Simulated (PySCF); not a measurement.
# C2H3Cl3 (1,1,2-trichloroethane): HF/def2-TZVP (density fitting with cc-pvtz-jkfit)

What is the vertical singlet–triplet gap of C2H3Cl3 (1,1,2-trichloroethane) at HF/def2-TZVP (density fitting with cc-pvtz-jkfit)? 

The calculation is run with PySCF 2.14.0.

2 further runs of the same task are left out: 2 set aside as unsound or not needed.

### Step 1. The molecule

C2H3Cl3: 8 atoms, total charge 0, spin state singlet. As SMILES, `ClCC(Cl)Cl`. The coordinates come from a GFN2-xTB relaxation. This is one conformer, not always the lowest.

Bond lengths: Cl1–C2 1.780 Å, C2–C3 1.514 Å, C3–Cl4 1.777 Å, C3–Cl5 1.781 Å, C2–H6 1.091 Å, C2–H7 1.090 Å, C3–H8 1.092 Å. Some angles: Cl1–C2–C3 109.6°, C2–C3–Cl4 110.9°, C2–C3–Cl5 108.8°, Cl4–C3–Cl5 109.5°, Cl1–C2–H6 107.7°, Cl1–C2–H7 107.9°, C3–C2–H6 110.2°, C3–C2–H7 111.1°, C2–C3–H8 112.2°, Cl4–C3–H8 107.6°.

### Step 2. A single-point energy at HF/def2-TZVP (density fitting with cc-pvtz-jkfit)

Input file mol.xyz:

```xyz
8

Cl    -1.647350    -1.057680     0.886610
C     -0.763990     0.209490     0.002410
C      0.690240    -0.188900    -0.135820
Cl     1.493080    -0.217700     1.448850
Cl     1.508910     0.984340    -1.196910
H     -1.223380     0.307770    -0.981890
H     -0.864280     1.140590     0.560600
H      0.806760    -1.177910    -0.583850
```

Input file run.py:

```python
# 1,1,2-trichloroethane
from pyscf import gto, scf

mol = gto.M(
    atom='mol.xyz',
    charge=0,
    max_memory=1860,
    verbose=4,
    spin=0,
    basis='def2-tzvp',
)

calc0 = scf.RHF(mol)
calc0 = calc0.density_fit(auxbasis='cc-pvtz-jkfit')
calc0.conv_tol = 1e-10
calc0.kernel()
if not calc0.converged:
    calc0 = calc0.newton().run(calc0.mo_coeff, calc0.mo_occ)

e_final = calc0.e_tot
print('Final energy', e_final)
```

On the command line:

```console
$ OMP_NUM_THREADS=1 python run.py
```

Log:

```text
PySCF version 2.14.0

[INPUT] num. atoms = 8
[INPUT] num. electrons = 66
[INPUT] charge = 0
[INPUT] spin (= nelec alpha-beta = 2S) = 0
[INPUT] symmetry False subgroup None
[INPUT] Mole.unit = angstrom
[INPUT] Symbol           X                Y                Z      unit          X                Y                Z       unit  Magmom
[INPUT]  1 Cl    -1.647350000000  -1.057680000000   0.886610000000 AA   -3.113040331302  -1.998725527430   1.675450079301 Bohr   0.0
[INPUT]  2 C     -0.763990000000   0.209490000000   0.002410000000 AA   -1.443731861906   0.395878725835   0.004554239960 Bohr   0.0
[INPUT]  3 C      0.690240000000  -0.188900000000  -0.135820000000 AA    1.304364560220  -0.356969264930  -0.256662602238 Bohr   0.0
[INPUT]  4 Cl     1.493080000000  -0.217700000000   1.448850000000 AA    2.821512282066  -0.411393377318   2.737929695576 Bohr   0.0
[INPUT]  5 Cl     1.508910000000   0.984340000000  -1.196910000000 AA    2.851426646617   1.860133013454  -2.261832095753 Bohr   0.0
[INPUT]  6 H     -1.223380000000   0.307770000000  -0.981890000000 AA   -2.311853146270   0.581601009357  -1.855503184449 Bohr   0.0
[INPUT]  7 H     -0.864280000000   1.140590000000   0.560600000000 AA   -1.633252494939   2.155402720418   1.059380465431 Bohr   0.0
[INPUT]  8 H      0.806760000000  -1.177910000000  -0.583850000000 AA    1.524555448254  -2.225927299386  -1.103316597827 Bohr   0.0

nuclear repulsion = 342.230829016132
number of shells = 73
number of NR pGTOs = 305
number of NR cGTOs = 191
basis = def2-tzvp
ecp = {}

******** <class 'pyscf.df.df_jk.DFRHF'> ********
method = DFRHF
initial guess = minao
damping factor = 0
level_shift factor = 0
DIIS = <class 'pyscf.scf.diis.CDIIS'>
diis_start_cycle = 1
diis_space = 8
diis_damp = 0
SCF conv_tol = 1e-10
SCF conv_tol_grad = None
SCF max_cycles = 50
direct_scf = False
Set gradient conv threshold to 1e-05
Initial guess from minao.
******** <class 'pyscf.df.df.DF'> ********
auxbasis = cc-pvtz-jkfit
init E= -1456.73617715737
  HOMO = -0.331193707314394  LUMO = 0.0556113588023383  gap/eV = 10.52550
cycle= 1 E= -1455.88712177093  delta_E= 0.849  |g|=  0.7  |ddm|= 2.06
  HOMO = -0.449663780079136  LUMO = 0.0560030732931904  gap/eV = 13.75990
cycle= 2 E= -1455.96400109999  delta_E= -0.0769  |g|= 0.562  |ddm|= 0.879
  HOMO = -0.439333625094273  LUMO = 0.128917244255228  gap/eV = 15.46289
cycle= 3 E= -1456.03647031916  delta_E= -0.0725  |g|= 0.0575  |ddm|= 0.339
  HOMO = -0.441685140876813  LUMO = 0.135242264445205  gap/eV = 15.69899
cycle= 4 E= -1456.03843211517  delta_E= -0.00196  |g|= 0.0171  |ddm|= 0.0966
  HOMO = -0.441478274321395  LUMO = 0.135320079148409  gap/eV = 15.69548
cycle= 5 E= -1456.03860466874  delta_E= -0.000173  |g|= 0.00648  |ddm|= 0.0269
  HOMO = -0.441959476788287  LUMO = 0.135288988511377  gap/eV = 15.70773
cycle= 6 E= -1456.03863075021  delta_E= -2.61e-05  |g|= 0.00226  |ddm|= 0.0116
  HOMO = -0.442027769906168  LUMO = 0.135417024907157  gap/eV = 15.71307
cycle= 7 E= -1456.0386340391  delta_E= -3.29e-06  |g|= 0.000606  |ddm|= 0.00454
  HOMO = -0.442035154568503  LUMO = 0.135468202219559  gap/eV = 15.71467
cycle= 8 E= -1456.03863425438  delta_E= -2.15e-07  |g|= 0.000143  |ddm|= 0.00113
  HOMO = -0.442042971393945  LUMO = 0.135476259356873  gap/eV = 15.71510
cycle= 9 E= -1456.03863426566  delta_E= -1.13e-08  |g|= 3.81e-05  |ddm|= 0.000291
  HOMO = -0.442041734566117  LUMO = 0.135476087386922  gap/eV = 15.71506
cycle= 10 E= -1456.03863426654  delta_E= -8.76e-10  |g|= 1.14e-05  |ddm|= 7.44e-05
  HOMO = -0.442042535320237  LUMO = 0.135476495282505  gap/eV = 15.71509
cycle= 11 E= -1456.03863426664  delta_E= -1e-10  |g|= 4.33e-06  |ddm|= 2.35e-05
  HOMO = -0.442042479787589  LUMO = 0.135476388583886  gap/eV = 15.71509
cycle= 12 E= -1456.03863426665  delta_E= -9.32e-12  |g|= 1.23e-06  |ddm|= 9.71e-06
  HOMO = -0.442042506566376  LUMO = 0.135476415666241  gap/eV = 15.71509
Extra cycle  E= -1456.03863426665  delta_E= -5.68e-12  |g|= 6.3e-07  |ddm|= 2.01e-06
converged SCF energy = -1456.03863426665
Final energy -1456.0386342666548
```

It took 6.3 s on 1 thread of Arm Neoverse V1, shared host; peak memory 0.28 GiB.

### Step 3. The triplet

Input file input.py:

```python
from pyscf import gto, scf

mol = gto.M(
    atom='''
Cl    -3.113040    -1.998726     1.675450
C     -1.443732     0.395879     0.004554
C      1.304365    -0.356969    -0.256663
Cl     2.821512    -0.411393     2.737930
Cl     2.851427     1.860133    -2.261832
H     -2.311853     0.581601    -1.855503
H     -1.633252     2.155403     1.059380
H      1.524555    -2.225927    -1.103317
''',
    verbose=3,
    basis='def2-tzvp',
    max_memory=1860,
    spin=2,
    unit='bohr',
)

mf = scf.UHF(mol)
mf = mf.density_fit(auxbasis='cc-pvtz-jkfit')
mf.conv_tol = 1e-10
mf.kernel()
if not mf.converged:
    mf = mf.newton().run(mf.mo_coeff, mf.mo_occ)

etot = mf.e_tot
print('Final energy', etot)
```

On the command line:

```console
$ OMP_NUM_THREADS=1 python input.py
```

Log:

```text
WARN: HOMO 0.0556113916362034 >= LUMO -0.331193647954663

WARN: HOMO -0.193742904128467 >= LUMO -0.264763080540007

WARN: HOMO -0.136403943109055 >= LUMO -0.193598420592885

WARN: HOMO -0.155654339348345 >= LUMO -0.173113817572915

SCF not converged.
SCF energy = -1455.74723020645 after 50 cycles  <S^2> = 2.0382196  2S+1 = 3.0253725
converged SCF energy = -1455.74723023261  <S^2> = 2.0381853  2S+1 = 3.0253497
Final energy -1455.747230232607
```

Wall time 2.1 min (1 thread of Arm Neoverse V1, shared host); peak memory 0.33 GiB.

### Step 4. What came out

Level: HF/def2-TZVP (density fitting with cc-pvtz-jkfit).

```
                                        quantity           value
                           singlet: total energy  -1456.03863 Eh
                          singlet: dipole moment          1.48 D
                            singlet: HOMO energy       -12.03 eV
                            singlet: LUMO energy         3.69 eV
                          singlet: HOMO–LUMO gap        15.72 eV
                           triplet: total energy  -1455.74723 Eh
                          triplet: dipole moment          1.05 D
     triplet: HOMO energy (highest over α and β)        -5.04 eV
      triplet: LUMO energy (lowest over α and β)        -4.07 eV
                                   triplet: ⟨S²⟩           2.038
vertical energy of the triplet above the singlet        7.930 eV
```

**Reading.** At this shape the triplet lies 7.93 eV (765 kJ/mol) above the singlet.
